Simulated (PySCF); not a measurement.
# One shape, several levels: C2H4S (thiirane)

Wanted: a comparison of 6 runs (HF/STO-3G, HF/3-21G, B3LYP/6-31G*, PBE0/def2-SVP, r2SCAN/cc-pVDZ, BP86/cc-pVTZ) of C2H4S (thiirane). 

The results are computed with PySCF 2.14.0.

**1. The molecule**

The species is C2H4S (7 atoms), meant as a singlet with charge 0. SMILES: `C1CS1`. The shape is that of a PBE0-D4/def2-TZVP optimisation.

Bond lengths: C1–C2 1.478 Å, C1–S3 1.802 Å, C2–S3 1.802 Å, C1–H4 1.084 Å, C1–H5 1.084 Å, C2–H6 1.084 Å, C2–H7 1.084 Å. Some angles: C1–C2–S3 65.8°, C2–C1–S3 65.8°, C1–S3–C2 48.4°, C1–C2–H6 118.1°, C1–C2–H7 118.1°, S3–C2–H6 115.4°, S3–C2–H7 115.4°, C2–C1–H4 118.1°, C2–C1–H5 118.1°, S3–C1–H4 115.4°.

**2. Energy and gradient at HF/STO-3G (run 1)**

File run.py:

```python
from pyscf import gto

mol = gto.M(
    atom='''
C     -0.515770     0.123480    -0.520180
C      0.600760    -0.036080     0.435470
S     -0.898110    -0.923600     0.895080
H     -0.448740    -0.388430    -1.473330
H     -1.032050     1.076250    -0.547280
H      0.855300     0.806520     1.068140
H      1.438610    -0.658150     0.142080
''',
    max_memory=1860,
    basis='sto-3g',
    verbose=4,
    charge=0,
)

myscf = mol.RHF()
myscf.conv_tol = 1e-10
myscf.kernel()
if not myscf.converged:
    myscf = myscf.newton().run(myscf.mo_coeff, myscf.mo_occ)

e_tot = myscf.e_tot
print('Final energy', e_tot)
grad = myscf.nuc_grad_method().kernel()
dip = myscf.dip_moment()
pop, q = myscf.mulliken_pop()
```

On the command line:

```sh
$ OMP_NUM_THREADS=1 python run.py
```

What it wrote:

```text
PySCF version 2.14.0

[... 57 lines left out ...]
converged SCF energy = -470.274426127962
Final energy -470.27442612796244
[... 13 lines left out ...]
Dipole moment(X, Y, Z, Debye):  0.48489,  0.49864, -0.48325
[... 31 lines left out ...]
charge of    6H =      0.07337
```

Wall time 1.1 s (1 thread of Arm Neoverse V1, shared host); peak memory 0.12 GiB.

**3. Energy and forces at HF/3-21G (run 2)**

File job.py:

```python
from pyscf import gto, scf

mol = gto.M(
    atom='''
C     -0.974664     0.233343    -0.982998
C      1.135272    -0.068181     0.822919
S     -1.697182    -1.745351     1.691456
H     -0.847996    -0.734026    -2.784190
H     -1.950292     2.033818    -1.034209
H      1.616283     1.524102     2.018492
H      2.718579    -1.243723     0.268492
''',
    max_memory=1860,
    unit='bohr',
    verbose=4,
    basis='3-21g',
)

mf = scf.RHF(mol)
mf.conv_tol = 1e-10
mf.kernel()
if not mf.converged:
    mf = mf.newton().run(mf.mo_coeff, mf.mo_occ)

etot = mf.e_tot
print('E(%s) = %.9f' % ('HF', etot))
grad = mf.nuc_grad_method().kernel()
dip = mf.dip_moment()
pop, q = mf.mulliken_pop()
```

On the command line:

```sh
$ OMP_NUM_THREADS=1 python job.py
```

What it wrote:

```text
PySCF version 2.14.0

[... 61 lines left out ...]
converged SCF energy = -473.148454988754
[... 14 lines left out ...]
Dipole moment(X, Y, Z, Debye):  1.30513,  1.34216, -1.30072
[... 47 lines left out ...]
charge of    6H =      0.27225
```

Wall time 1.2 s (1 thread of Arm Neoverse V1, shared host); peak memory 0.12 GiB.

Runs 3 to 5 aren't shown in full; the table further down has their settings and results.

**4. Energy and gradient at BP86/cc-pVTZ (run 6)**

File calc.py:

```python
from pyscf import gto, dft

molecule = gto.Mole()
molecule.atom = '''
C       -0.515770       0.123480      -0.520180
C        0.600760      -0.036080       0.435470
S       -0.898110      -0.923600       0.895080
H       -0.448740      -0.388430      -1.473330
H       -1.032050       1.076250      -0.547280
H        0.855300       0.806520       1.068140
H        1.438610      -0.658150       0.142080
'''
molecule.basis = 'cc-pvtz'
molecule.verbose = 3
molecule.max_memory = 1860
molecule.charge = 0
molecule.spin = 0
molecule.build()

mf = dft.RKS(molecule)
mf.xc = 'bp86'
mf.conv_tol = 1e-10
mf.grids.level = 5
mf.kernel()
if not mf.converged:
    mf = mf.newton().run(mf.mo_coeff, mf.mo_occ)

etot = mf.e_tot
print('E = %.10f Eh' % etot)
grad = mf.nuc_grad_method().kernel()
mf.analyze()
```

On the command line:

```sh
$ OMP_NUM_THREADS=1 python calc.py
```

What it wrote:

```text
converged SCF energy = -476.871478843531
[... 31 lines left out ...]
MO #20  energy= 0.0482024603241796 occ= 0
[... 25 lines left out ...]
MO #46  energy= 0.743601145883526  occ= 0
[... 25 lines left out ...]
MO #72  energy= 1.62690047117063   occ= 0
[... 25 lines left out ...]
MO #98  energy= 2.97460207579274   occ= 0
[... 25 lines left out ...]
MO #124 energy= 4.01776904327164   occ= 0
[... 25 lines left out ...]
MO #150 energy= 12.5298734111366   occ= 0
[... 8 lines left out ...]
Dipole moment(X, Y, Z, Debye):  1.06139,  1.09150, -1.05780
```

Wall time 55 s (1 thread of Arm Neoverse V1, shared host); peak memory 1.7 GiB.

**5. All runs side by side**

| run | level | integration grid | energy (Eh) | dipole moment (D) | HOMO energy (eV) | LUMO energy (eV) | wall time |
| --- | --- | --- | --- | --- | --- | --- | --- |
| 1 | HF/STO-3G | – | -470.274426 | 0.85 | -6.80 | 9.62 | 1.1 s |
| 2 | HF/3-21G | – | -473.148455 | 2.28 | -9.55 | 4.66 | 1.2 s |
| 3 | B3LYP/6-31G* (spherical functions) | 5 | -476.778378 | 2.06 | -6.13 | 0.39 | 12 s |
| 4 | PBE0/def2-SVP | 5 | -476.365406 | 1.86 | -6.40 | 0.70 | 15 s |
| 5 | r2SCAN/cc-pVDZ | 5 | -476.710941 | 1.92 | -5.42 | -0.21 | 25 s |
| 6 | BP86/cc-pVTZ | 5 | -476.871479 | 1.85 | -5.40 | -0.76 | 55 s |

**6. Results**

| quantity | value |
| --- | --- |
| run 6: total energy | -476.87148 Eh |
| run 6: dipole moment | 1.85 D |
| run 6: HOMO energy | -5.40 eV |
| run 6: LUMO energy | -0.76 eV |
| run 6: HOMO–LUMO gap | 4.64 eV |
| run 6: largest force on an atom | 0.961 eV/Å |

**Reading.** The dipole moment (its size) runs from 0.85 D (HF/STO-3G) to 2.28 D (HF/3-21G). The HOMO–LUMO gap runs from 4.64 eV (BP86/cc-pVTZ) to 16.42 eV (HF/STO-3G). The two ends differ in method and basis. Totals of different functionals can't be ranked against each other. In run 1 the basis is minimal, so the values are rough. All runs together took 1.8 min, the longest 55 s.
